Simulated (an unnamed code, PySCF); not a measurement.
Molecule: C3H6O2 (charge 0, singlet). 
Geometry from a B3LYP-D3(BJ)/def2-TZVP (unnamed code) optimisation:
```
C
H 1 1.0935
H 1 1.0935 2 105.43
C 1 1.5070 2 107.32 3 -114.19
O 4 1.2029 1 126.18 2 -123.55
O 4 1.3557 5 122.34 1 -180.00
H 6 0.9700 4 106.89 5 0.00
C 1 1.5211 2 111.58 3 121.31
H 8 1.0897 1 111.03 2 -179.08
H 8 1.0897 9 107.47 1 121.61
H 8 1.0904 9 108.45 10 117.05
```


Wanted: enthalpy of formation at 298 K (from the atomisation energy, B3LYP-D3(BJ)/def2-TZVP harmonic zero-point and thermal terms from PySCF, and the atoms' enthalpies of formation in the G2/97 table; no spin-orbit terms, and no core term in the frozen-core levels), in eV. Valence correlation only, unless marked. Open shells are spin-unrestricted. No spin-orbit coupling. Non-relativistic. The coupled-cluster limit lacks core correlation, which all-electron functionals hold. CBS marks a two-point X^-3 extrapolation of the correlation energy; Hartree-Fock from the larger set. [CCSD(T)-MP2]/basis is that difference in the basis named.

```tsv
level	program	enthalpy of formation at 298 K (eV)	minus last row
HF/6-31G	unnamed code	12.02	16.68
revPBE/def2-TZVPD	unnamed code	-4.08	0.58
RI-MP2/aug-cc-pVTZ	unnamed code	-4.74	-0.08
SCS-MP2/STO-3G	unnamed code	-1.02	3.64
CCSD/STO-3G	unnamed code	-1.47	3.19
RI-MP2/CBS(cc-pVTZ,cc-pVQZ)+[CCSD(T)-MP2]/cc-pVDZ	unnamed code	-4.78	-0.12
RI-MP2/CBS(aug-cc-pVTZ,aug-cc-pVQZ)+[CCSD(T)-MP2]/aug-cc-pVTZ	unnamed code	-4.66	0.00
```
